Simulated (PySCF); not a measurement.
**HF/def2-SVP run of C4H6S (SMILES CCC=C=S)**

Aim: the vertical ionisation energy of C4H6S at HF/def2-SVP, from 2 runs. 

The calculation is run with PySCF 2.14.0.

## Step 1: The system as given

The species is C4H6S (11 atoms), meant as a singlet with charge 0. As SMILES, `CCC=C=S`. The coordinates come from a GFN2-xTB relaxation. This is one conformer, not always the lowest.

Bond lengths: C1–C2 1.527 Å, C2–C3 1.508 Å, C3–C4 1.296 Å, C4–S5 1.560 Å, C1–H6 1.087 Å, C1–H7 1.088 Å, C1–H8 1.088 Å, C2–H9 1.093 Å, C2–H10 1.091 Å, C3–H11 1.081 Å. Some angles: C1–C2–C3 110.9°, C2–C3–C4 124.1°, C3–C4–S5 178.9°, C1–C2–H9 109.6°, C1–C2–H10 109.9°, C3–C2–H9 108.6°, C3–C2–H10 109.4°, C2–C1–H6 110.4°, C2–C1–H7 110.1°, C2–C1–H8 110.7°.

## Step 2: The energy at HF/def2-SVP

File mol.xyz:

```xyz
11
C4H6S
C     -0.713160    -0.145630     1.265690
C      0.545540     0.043200     0.422680
C      0.300210    -0.362250    -1.009240
C      0.313220     0.460780    -2.009640
S      0.349210     1.468360    -3.200260
H     -1.520860     0.475440     0.885580
H     -0.517680     0.134460     2.298240
H     -1.037310    -1.183800     1.244390
H      1.352830    -0.573240     0.826950
H      0.861510     1.086680     0.454740
H      0.066490    -1.404000    -1.179150
```

File job.py:

```python
# CCC=C=S
from pyscf import gto

mol = gto.Mole()
mol.atom = 'mol.xyz'
mol.spin = 0
mol.charge = 0
mol.basis = 'def2-svp'
mol.max_memory = 1860
mol.verbose = 3
mol.build()

mf = mol.RHF()
mf.conv_tol = 1e-10
mf.kernel()
if not mf.converged:
    mf = mf.newton().run(mf.mo_coeff, mf.mo_occ)

e_tot = mf.e_tot
print('E(%s) = %.9f' % ('HF', e_tot))
```

Launch:

```bash
OMP_NUM_THREADS=1 python job.py
```

The program printed:

```text
converged SCF energy = -552.205701655559
E(HF) = -552.205701656
```

Wall time 3.6 s (1 thread of Arm Neoverse N1, shared host); peak memory 0.23 GiB.

## Step 3: The doublet cation at the same level

File input.xyz:

```xyz
11

C     -0.713160    -0.145630     1.265690
C      0.545540     0.043200     0.422680
C      0.300210    -0.362250    -1.009240
C      0.313220     0.460780    -2.009640
S      0.349210     1.468360    -3.200260
H     -1.520860     0.475440     0.885580
H     -0.517680     0.134460     2.298240
H     -1.037310    -1.183800     1.244390
H      1.352830    -0.573240     0.826950
H      0.861510     1.086680     0.454740
H      0.066490    -1.404000    -1.179150
```

File calc.py:

```python
from pyscf import gto

mol = gto.M(
    atom='input.xyz',
    charge=1,
    basis='def2-svp',
    max_memory=1860,
    verbose=3,
    spin=1,
)

mf = mol.UHF()
mf.conv_tol = 1e-10
mf.kernel()
if not mf.converged:
    mf = mf.newton().run(mf.mo_coeff, mf.mo_occ)

energy = mf.e_tot
print(f'total energy: {energy:.8f} hartree')
```

Launch:

```bash
OMP_NUM_THREADS=1 python calc.py
```

The program printed:

```text
converged SCF energy = -551.938708919261  <S^2> = 0.94229206  2S+1 = 2.1838425
total energy: -551.93870892 hartree
```

Wall time 6.3 s (1 thread of Arm Neoverse N1, shared host); peak memory 0.23 GiB.

## Step 4: Results

Level: HF/def2-SVP.

| quantity | value |
| --- | --- |
| singlet C4H6S: total energy | -552.20570 Eh |
| singlet C4H6S: dipole moment | 2.12 D |
| singlet C4H6S: HOMO energy | -8.53 eV |
| singlet C4H6S: LUMO energy | 2.01 eV |
| singlet C4H6S: HOMO–LUMO gap | 10.54 eV |
| doublet cation: total energy | -551.93871 Eh |
| doublet cation: HOMO energy (highest over α and β) | -16.58 eV |
| doublet cation: LUMO energy (lowest over α and β) | -6.12 eV |
| doublet cation: ⟨S²⟩ | 0.942 |
| vertical ionisation energy (to the doublet cation) | 7.265 eV |

**Reading.** Removing an electron at fixed nuclei costs 7.27 eV (168 kcal/mol). −ε(HOMO) before ionisation, 8.53 eV, is 1.26 eV above this ionisation energy. ⟨S²⟩ (doublet cation) is 0.94 where a pure doublet has 0.75: the reference is spin-contaminated.
